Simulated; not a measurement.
**Cl2H2Si: composite energy at a relaxed geometry from a Python script**

A script is to give a composite energy at a relaxed geometry; the system is Cl2H2Si.

Computed with an electronic-structure code, driven from Python. The levels of theory stand in the script.

## (1) Starting point

Bond lengths: Cl1–Si2 2.027 Å, Si2–Cl3 2.068 Å, Si2–H4 1.486 Å, Si2–H5 1.483 Å. Angles: Cl1–Si2–Cl3 107.4°, Cl1–Si2–H4 110.4°, Cl1–Si2–H5 109.2°, Cl3–Si2–H4 110.2°, Cl3–Si2–H5 109.7°, H4–Si2–H5 109.8°.

No structure file is read: the coordinates are typed or built in the script.

## (2) The code

composite.py

```python
# -*- coding: utf-8 -*-
"""Relax Cl2H2Si cheaply, then refine its energy."""

import dft as az
import numpy as np


def main():
    geometry_ang = [
        ("Cl", [-1.0565, -0.3601, 1.5881]),
        ("Si", [0.1366, -0.0799, -0.027]),
        ("Cl", [-0.8457, 1.2151, -1.3052]),
        ("H", [0.3979, -1.3744, -0.7084]),
        ("H", [1.4177, 0.5255, 0.4111]),
    ]
    mol = az.Crystal.molecule()
    for symbol, xyz in geometry_ang:
        mol = mol.atom(symbol, xyz)

    base = (
        mol.calculation()
        .basis(gaussian="def2-SVP")
        .functional("r2scan", dispersion="d3bj")
    )
    symbols = [site.symbol for site in mol.cartesian_sites]
    start = np.array([site.position_ang for site in mol.cartesian_sites], dtype=float)
    report = base.relax(force_tolerance=0.01).run().report
    end = np.array(report["positions_ang"])
    print("final positions (A) and the move of each atom")
    for symbol, xyz, old in zip(symbols, end, start):
        print(f"{symbol:2s} {xyz[0]:10.5f} {xyz[1]:10.5f} {xyz[2]:10.5f}   {np.linalg.norm(xyz - old):7.4f}")

    minimum = az.Crystal.molecule()
    for symbol, place in zip(symbols, end):
        minimum = minimum.atom(symbol, place.tolist())
    at_minimum = minimum.calculation()
    # MP2 extrapolated to the basis limit, plus the small-basis difference CCSD(T) - MP2
    level = lambda method, basis: at_minimum.basis(gaussian=basis).correlation(method).run().report
    small, large, cluster = level("mp2", "cc-pVDZ"), level("mp2", "cc-pVTZ"), level("ccsd_t", "cc-pVDZ")
    corr = lambda each: (each["free_energy_ev"] - each["reference_energy_ev"]) / 27.211386246
    mp2_limit = (27 * corr(large) - 8 * corr(small)) / 19
    pieces = {"HF / cc-pVTZ": large["reference_energy_ev"] / 27.211386246, "MP2 correlation, DZ-TZ limit": mp2_limit, "CCSD(T) - MP2 / cc-pVDZ": corr(cluster) - corr(small)}
    for name, value in pieces.items():
        print(f"{name:32s} {value:14.6f} Ha")
    print(f"{'sum':32s} {sum(pieces.values()):14.6f} Ha")
    print("T1 diagnostic", round(cluster["correlation"]["coupled_cluster"]["t1_diagnostic"], 4))


if __name__ == "__main__":
    main()
```

## (3) The input behind the calls

The package turns the script's settings into the engine's input (first run):

```yaml
crystal:
  periodic: [false, false, false]
  atoms:
    - { symbol: Cl, position_ang: [-1.0565, -0.3601, 1.5881] }
    - { symbol: Si, position_ang: [0.1366, -0.0799, -0.027] }
    - { symbol: Cl, position_ang: [-0.8457, 1.2151, -1.3052] }
    - { symbol: H, position_ang: [0.3979, -1.3744, -0.7084] }
    - { symbol: H, position_ang: [1.4177, 0.5255, 0.4111] }
basis:
  gaussian:
    orbitals: def2-SVP
hamiltonian:
  xc: r2scan
  dispersion: d3bj
relax:
  f_tol: 0.01
```

## (4) Running it

Command:

```
python composite.py
```

What it wrote:

```text
DeckWarning: the engine holds no damping parameters fitted to this dispersion correction and functional, so the run takes those fitted to r2scan beside the three-body term, which d3bj leaves out (hamiltonian.dispersion, under Limitations)
final positions (A) and the move of each atom
Cl   -1.04638   -0.39644    1.62395    0.0520
Si    0.13903   -0.07268   -0.02927    0.0079
Cl   -0.80733    1.20819   -1.33578    0.0495
H     0.35852   -1.36876   -0.71418    0.0402
H     1.40616    0.55590    0.41388    0.0326
HF / cc-pVTZ                       -1209.255397 Ha
MP2 correlation, DZ-TZ limit          -0.552659 Ha
CCSD(T) - MP2 / cc-pVDZ               -0.047178 Ha
sum                                -1209.855235 Ha
T1 diagnostic 0.0086
```

(Warnings from the package without file and line.)

It took 20 s on 1 thread of Arm Neoverse V1, shared host; peak memory 0.28 GiB.

## (5) The relaxation of run 0, step by step

Relaxation path:

```
step  E - E(step 1) (eV)  largest force component (eV/Å)
   1              0.0000                          0.5522
   2             -0.0176                          0.1004
   3             -0.0207                          0.0219
   4             -0.0208                          0.0015
```

Step 1 is the start.

Before: Bond lengths: Cl1–Si2 2.027 Å, Si2–Cl3 2.068 Å, Si2–H4 1.486 Å, Si2–H5 1.483 Å. Angles: Cl1–Si2–Cl3 107.4°, Cl1–Si2–H4 110.4°, Cl1–Si2–H5 109.2°, Cl3–Si2–H4 110.2°, Cl3–Si2–H5 109.7°, H4–Si2–H5 109.8°.

After: Bond lengths: Cl1–Si2 2.060 Å, Si2–Cl3 2.060 Å, Si2–H4 1.482 Å, Si2–H5 1.482 Å. Angles: Cl1–Si2–Cl3 110.0°, Cl1–Si2–H4 108.6°, Cl1–Si2–H5 108.6°, Cl3–Si2–H4 108.6°, Cl3–Si2–H5 108.6°, H4–Si2–H5 112.5°.

Run 0 is this relaxation; the runs after it count from 1.

## (6) What each run gave

One row for each of the 3 runs:

| run | basis | method | energy (eV) | iterations in all | CPU time (s) |
| --- | --- | --- | --- | --- | --- |
| 1 | cc-pVDZ | mp2 | -32913.9730 | 10 | 0.67 |
| 2 | cc-pVTZ | mp2 | -32919.0433 | 14 | 1.9 |
| 3 | cc-pVDZ | ccsd_t | -32915.2568 | 15 | 1.4 |

## (7) What came out

| quantity | value |
| --- | --- |
| T1 diagnostic | 0.0086 |
| composite energy | -1209.855235 Ha |
| runs compared | 3 |

**Reading.** All 3 runs converged, in 10 to 15 cycles. A T1 diagnostic under about 0.02 supports a single-reference treatment, as here. Run 0: After 3 moves the largest shift is 0.052 Å, of atom 1 (Cl). Reading the output:
- The sum leaves out core correlation, relativity, the Hartree-Fock basis error and zero-point energy; a DZ-TZ extrapolation is rough.
- Inner cores stay frozen, so this is valence correlation.
- For Al to Cl the sets with a tight d function, cc-pV(X+d)Z, are usual.
- An extrapolation from small basis sets is rough.
- A dispersion term here runs with damping parameters fitted for another variant or functional.
